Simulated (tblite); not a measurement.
Input of a run (GFN2-xTB geometry optimisation, gas phase (tblite 0.8.0)), started from a force field or distance geometry:
```
{"job": {"kind": "relax", "xc": "GFN2-xTB", "basis": "xTB"}, "charge": 0, "multiplicity": 2}
C     -1.443400    -0.131300     0.039700
C      0.015200    -0.197100    -0.023000
C      0.843100    -1.358200    -0.077600
N      2.133700    -1.046000    -0.120100
O      2.189400     0.328000    -0.053500
C      0.925700     0.826700    -0.004300
H     -1.824300     0.692400    -0.588300
H     -1.900900    -1.053300    -0.311800
H     -1.783200     0.040400     1.069100
H      0.853500     1.903000     0.047300
```

Output (eV, eV/Å):
```
step      E/eV     max force
  0    -474.26604    2.631
  1    -474.35466    0.845
  2    -474.36580    0.277
  3    -474.36971    0.168
  4    -474.37165    0.088
  5    -474.37190    0.062
  6    -474.37213    0.043
  7    -474.37234    0.039
  8    -474.37243    0.030
  9    -474.37247    0.017
 10    -474.37249    0.014
 11    -474.37251    0.012
 12    -474.37252    0.013
 13    -474.37254    0.015
 14    -474.37257    0.019
 15    -474.37261    0.020
 16    -474.37266    0.022
 17    -474.37273    0.029
 18    -474.37282    0.031
 19    -474.37295    0.034
 20    -474.37314    0.044
 21    -474.37342    0.043
 22    -474.37379    0.048
 23    -474.37424    0.073
 24    -474.37481    0.103
 25    -474.37552    0.109
 26    -474.37633    0.090
 27    -474.37696    0.089
 28    -474.37685    0.153
 29    -474.37764    0.153
 30    -474.37840    0.064
 31    -474.37900    0.057
 32    -474.38038    0.243
 33    -474.38159    0.076
 34    -474.38236    0.055
 35    -474.38187    0.233
 36    -474.38339    0.054
 37    -474.38378    0.052
 38    -474.38451    0.076
 39    -474.38474    0.036
 40    -474.38492    0.028
 41    -474.38509    0.028
 42    -474.38521    0.027
 43    -474.38530    0.033
 44    -474.38542    0.037
 45    -474.38551    0.028
 46    -474.38557    0.022
 47    -474.38561    0.019
 48    -474.38566    0.020
 49    -474.38571    0.020
 50    -474.38577    0.016
 51    -474.38582    0.014
 52    -474.38584    0.014
 53    -474.38586    0.012
 54    -474.38587    0.006
```

Task: Summarise the run.

Result: The energy falls by 2.8 kcal/mol over 54 L-BFGS steps, the largest force on an atom goes from 2.63 to 0.006 eV/Å, and the atoms move by 0.329 Å rms after alignment. The bond that changes most is C3–N4 (ends: carbon bonded to C and N; nitrogen bonded to C and O), which shortens by 0.050 Å. Bonds longer at the end by more than 0.005 Å: 1 of 10; shorter: 7. Among the angles that change most is C2–C6–H10, from 134.5° to 131.7°. Among the dihedrals that turn most is H9–C1–C2–C6, from -78° to -120°. The energy rose by more than 1e-5 eV at steps 28 and 35. The first step brought 74 % of the lowering.

Task: What are the final bond lengths?

Result: C1–C2 1.482 Å, C2–C3 1.414 Å, C3–N4 1.278 Å, N4–O5 1.369 Å, O5–C6 1.345 Å, C2–C6 1.370 Å, C1–H7 1.087 Å, C1–H8 1.089 Å, C1–H9 1.089 Å, C6–H10 1.072 Å. Numbering counts from 1 in the input's order; the species is `CC1=CON=[C]1` [radical].

Time: 0.15 s. Hardware: one thread, Arm Neoverse V2 (aarch64) (shared host).

Its GFN2-xTB frequencies are all real (lowest 83 cm⁻¹).

The numbers are calculated, not measured.
